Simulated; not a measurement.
Input file for the program: R-wB97M-V/def2-TZVPPD on C2H2 (SMILES C#C). Files ending in .json are basis or fitting sets from the Basis Set Exchange.

Input:
```yaml
crystal:
  periodic: [false, false, false]
  atoms:
    - {symbol: C, position_ang: [-0.90170234, -0.13644144, 0.23429831]}
    - {symbol: C, position_ang: [0.23327355, 0.02094879, -0.11132190]}
    - {symbol: H, position_ang: [-1.90938427, -0.27599476, 0.54167998]}
    - {symbol: H, position_ang: [1.24149735, 0.16059771, -0.41688410]}
basis:
  gaussian:
    orbitals: def2-TZVPPD.json
hamiltonian:
  xc: {name: wB97M-V}
scf: {lower_state_search: off}
```

Output:

```
WARN dft: RAYON_NUM_THREADS=2 ignored (pool sized by the plan → 2); use --threads N
Functional definition: wB97M-V
these checks for a lower state are left out or cut short: stability, starts, cluster_reference, orbital_swaps, neighbouring_geometries, increment
integrals: 0.02 GiB planned
466 factors; their error is unknown
integrals: 0.06 GiB planned
146 factors; integrals over basis functions are off by at most 6.4e-5 eV
mean field: 0.32 GiB planned
mean field evaluation 1: about -2101.8079 eV, gradient 3.2e1 eV
mean field evaluation 2: about -2103.2980 eV, gradient 1.9e1 eV
mean field evaluation 4: about -2104.1357 eV, gradient 6.1e-2 eV
mean field evaluation 8: about -2104.1323 eV, gradient 6.3e-4 eV
mean field -2104.13230760 eV, -77.3254360721 hartree, gradient 8.5e-6 eV, S^2 0.000000; 0 other end points of the search recorded, 0 dependent functions left out
reference -2104.13234052 eV, -77.3254372821 hartree; 7, 7 occupied and 101, 101 virtual orbitals, 466 factors
Total energy: -2104.13234052 eV, -77.3254372821 hartree
Checks for a lower state left out: stability, starts, cluster_reference, orbital_swaps, neighbouring_geometries, increment
```

The run converged.

Cost: roughly 1.8 core-seconds.
